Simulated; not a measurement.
Frontier orbitals of `NC(=S)CF`.

The species carries charge 0 and has multiplicity 1. The structure was optimised at the PBE0-D4/def2-TZVP level. It is one conformer, not always the lowest. Basis def2-TZVPP, the Gaussian-basis code of the program.

Orbital energies of one run (eV). Highest occupied ones, from the top: -7.73, -8.20, -11.74, -11.78, -12.97, -12.98, -15.15, -16.24, -16.25, -17.65, -18.78, -21.43, -23.76, -28.71. Empty: 0.09, 1.58, 2.59, 2.80, 3.57, 4.10.

(1) Which functional gave them?
A. r2SCAN0
B. CAM-B3LYP
C. ωB97M-V
D. revPBE

Answers

(1) B. HOMO energies: CAM-B3LYP -7.73, r2SCAN0 -6.58, ωB97M-V -8.60, revPBE -5.14 eV.

Wall-clock time of a run on this molecule: PBE0-D4/def2-TZVP vibrational analysis, 3 min. It ran on 2 threads of Arm Neoverse V1. Shared host; development build.
